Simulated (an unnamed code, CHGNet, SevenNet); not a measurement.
## How the lattice parameter a of chalcopyrite AgInS2 moves with the method

No measured value is used here.

```tsv
level (code)	value (Å)
CHGNet 0.3.0	5.899
SevenNet-0	5.942
SevenNet-l3i5	5.933
PBE (unnamed code)	___
PBEsol (unnamed code)	___
r²SCAN (unnamed code)	5.896
```

Problem. What belongs in the gaps?

Solution. 
- PBE (unnamed code), value (Å): 5.927
- PBEsol (unnamed code), value (Å): 5.802

CHGNet 0.3.0, SevenNet-0, SevenNet-l3i5, PBE: the relaxation could not lower the start's symmetry, so the cell can be a saddle point above a distorted one. Cutoffs differ between the levels. The unnamed code's density-functional and Hartree–Fock values are scalar-relativistic unless marked +SOC, with PAW data made under PBE.

Machine-learned potentials (CHGNet 0.3.0, SevenNet-0, SevenNet-l3i5) are trained on DFT data: a solid inside that data is no test of them.
